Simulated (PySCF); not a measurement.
The aim was a calculation of HLi, triplet, at the geometry of the source list (a higher spin typed on purpose: for a closed-shell molecule this is an excited state) with LC-WPBE/def2-TZVP, TDA (PySCF).

PySCF was given this input:
```python
from pyscf import gto, scf, dft, tdscf

mol = gto.Mole()
mol.atom = '''
    Li    0.409200    0.099800   -0.548300
    H    -0.409200   -0.099800    0.548300
'''
mol.basis = 'def2-tzvp'
mol.charge = 0
mol.spin = 2
mol.verbose = 4
mol.build()

mf = dft.UKS(mol)
mf.xc = 'lc_wpbe'
mf.max_cycle = 2
mf.kernel()
td = mf.TDA()
td.nstates = 5
td.kernel()
td.analyze()
```

It wrote (shortened):

```
eigh level_shift = 0
eigh max_cycle = 100

WARN: Ground state SCF is not converged

Excitation energies (eV)
[0.87016785 0.87020261 3.10232553 4.23692688 9.13445662]

** Excitation energies and oscillator strengths **
Excited State   1:      0.87017 eV   1424.83 nm  f=0.0949
       3a ->    4a      0.49810
       3a ->    5a      0.86542
Excited State   2:      0.87020 eV   1424.77 nm  f=0.0949
       3a ->    4a     -0.86542
       3a ->    5a      0.49809
Excited State   3:      3.10233 eV    399.65 nm  f=0.1309
       3a ->    6a     -0.99919
Excited State   4:      4.23693 eV    292.63 nm  f=0.2443
       3a ->    7a      0.99914
Excited State   5:      9.13446 eV    135.73 nm  f=0.0003
       3a ->    8a      0.99589

** Transition electric dipole moments (AU) **
state          X           Y           Z        Dip. S.      Osc.
  1         1.5812      0.5555      1.2812      4.4504      0.0949
  2         0.6254     -2.0122      0.1005      4.4503      0.0949
  3         0.7766      0.1894     -1.0406      1.7218      0.1309
  4        -0.9080     -0.2214      1.2166      2.3537      0.2443
  5        -0.0214     -0.0052      0.0287      0.0013      0.0003

** Transition velocity dipole moments (imaginary part, AU) **
state          X           Y           Z        Dip. S.      Osc.
  1         0.0446      0.0157      0.0361      0.0035      0.0737
  2         0.0176     -0.0567      0.0028      0.0035      0.0737
  3         0.0433      0.0106     -0.0581      0.0054      0.0313
  4        -0.1384     -0.0338      0.1855      0.0547      0.2342
  5        -0.0182     -0.0044      0.0245      0.0010      0.0019

** Transition magnetic dipole moments (imaginary part, AU) **
state          X           Y           Z
  1        -0.1642      0.5283     -0.0264
  2         0.4152      0.1459      0.3364
  3         0.0000     -0.0000      0.0000
  4        -0.0000      0.0000     -0.0000
  5         0.0000     -0.0000      0.0000
```

### Question
Diagnose this run.

### Answer
The response ran on an unconverged SCF. The run doesn't converge: `WARN: Ground state SCF is not converged`. Mend: converge the SCF first.
```diff
 mf.xc = 'lc_wpbe'
-mf.max_cycle = 2
 mf.kernel()
```
The mended run converges to -7.92954 Eh.
